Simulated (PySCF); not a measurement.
**Atomic charges against the basis set**

Compound: C3H7P.
Structure used (PBE0-D3(BJ)/def2-SVP), in Å, numbered top down from 1:
```xyz
11
C3H7P angstrom
C      1.984   -0.177   -0.643
C      1.004   -0.337    0.251
P     -0.268    0.885    0.703
C     -1.804   -0.017    0.178
H      2.054    0.720   -1.267
H      2.760   -0.937   -0.782
H      0.986   -1.253    0.858
H     -0.122    1.722   -0.445
H     -1.737   -0.429   -0.839
H     -2.659    0.673    0.237
H     -1.992   -0.838    0.886
```

PBE0 throughout (PySCF), one geometry, spherical d and f functions. Isolated species at its PBE0-D3(BJ)/def2-SVP geometry (one conformer only). The first 7 of 9 kinds of atom are listed.

Mulliken charges (e):

```json
{"basis": "STO-3G", "functions": "31", "C1": "-0.179", "C2": "-0.227", "P3": "+0.387", "C4": "-0.362", "H5": "+0.072", "H6": "+0.077", "H7": "+0.074"}
{"basis": "6-31G", "functions": "54", "C1": "-0.316", "C2": "-0.438", "P3": "+0.417", "C4": "-0.772", "H5": "+0.161", "H6": "+0.166", "H7": "+0.186"}
{"basis": "6-31G*", "functions": "74", "C1": "-0.365", "C2": "-0.312", "P3": "+0.252", "C4": "-0.722", "H5": "+0.172", "H6": "+0.175", "H7": "+0.185"}
{"basis": "def2-SVP", "functions": "95", "C1": "-0.067", "C2": "-0.246", "P3": "+0.177", "C4": "-0.283", "H5": "+0.052", "H6": "+0.059", "H7": "+0.067"}
{"basis": "6-311+G(2d,p)", "functions": "158", "C1": "-0.466", "C2": "+0.064", "P3": "+0.103", "C4": "-0.573", "H5": "+0.120", "H6": "+0.121", "H7": "+0.119"}
{"basis": "def2-TZVP", "functions": "172", "C1": "-0.279", "C2": "-0.171", "P3": "+0.041", "C4": "-0.433", "H5": "+0.129", "H6": "+0.130", "H7": "+0.120"}
```

IAO charges (e):

```
        basis  functions      C1      C2      P3      C4      H5      H6      H7
       STO-3G         31  -0.277  -0.322  +0.427  -0.559  +0.124  +0.131  +0.128
        6-31G         54  -0.308  -0.318  +0.297  -0.603  +0.147  +0.155  +0.156
       6-31G*         74  -0.296  -0.330  +0.362  -0.597  +0.142  +0.148  +0.148
     def2-SVP         95  -0.293  -0.328  +0.367  -0.587  +0.139  +0.145  +0.146
6-311+G(2d,p)        158  -0.315  -0.340  +0.379  -0.616  +0.148  +0.154  +0.154
    def2-TZVP        172  -0.313  -0.343  +0.386  -0.619  +0.148  +0.153  +0.153
```

Hirshfeld charges (e):

| basis | functions | C1 | C2 | P3 | C4 | H5 | H6 | H7 |
| --- | --- | --- | --- | --- | --- | --- | --- | --- |
| STO-3G | 31 | -0.079 | -0.087 | +0.192 | -0.090 | +0.020 | +0.024 | +0.018 |
| 6-31G | 54 | -0.098 | -0.097 | +0.082 | -0.144 | +0.044 | +0.048 | +0.049 |
| 6-31G* | 74 | -0.095 | -0.095 | +0.073 | -0.143 | +0.045 | +0.048 | +0.049 |
| def2-SVP | 95 | -0.101 | -0.096 | +0.116 | -0.158 | +0.042 | +0.047 | +0.043 |
| 6-311+G(2d,p) | 158 | -0.102 | -0.108 | +0.114 | -0.165 | +0.046 | +0.048 | +0.049 |
| def2-TZVP | 172 | -0.103 | -0.102 | +0.107 | -0.166 | +0.045 | +0.048 | +0.049 |

Task: Which scheme is steadiest as the basis changes?

Result: Largest range over the bases for any column: Hirshfeld 0.12 e, IAO 0.13 e, Mulliken 0.50 e. Hirshfeld charges move least and Mulliken charges most, counted in e. Without the minimal STO-3G basis the ranges are Hirshfeld 0.04, IAO 0.09, Mulliken 0.50 e.

Task: How much do the charges still move between the two largest bases, 6-311+G(2d,p) and def2-TZVP?

Result: At most, over all atoms: Mulliken 0.235 e, IAO 0.007 e, Hirshfeld 0.007 e.

Task: What do the same runs give for the total energy, the frontier levels and the dipole moment?

Result: 
```csv
basis,energy (Eh),HOMO (eV),LUMO (eV),μ (D)
STO-3G,-454.3169,-4.07,3.64,0.63
6-31G,-459.4882,-6.37,0.22,1.51
6-31G*,-459.5463,-6.40,0.17,1.34
def2-SVP,-459.3792,-6.52,-0.06,1.18
"6-311+G(2d,p)",-459.6154,-6.60,-0.41,1.25
def2-TZVP,-459.6264,-6.58,-0.29,1.21
```

The dipole is fixed by the density alone, so its range of 0.88 D shows that the density itself changes with the basis, not only its division among atoms.

Wall time of the runs with 11 atoms in the input: PBE0/STO-3G NMR shielding, 2.2 s; PBE0/6-31G NMR shielding, 4.1 s; PBE0/6-31G* NMR shielding, 5 s; PBE0/def2-SVP NMR shielding, 5.8 s; PBE0/6-311+G(2d,p) NMR shielding, 12 s; PBE0/def2-TZVP NMR shielding, 17 s. They ran on one thread of Arm Neoverse V1. This isn't a like-for-like benchmark. The hosts were shared with other jobs.
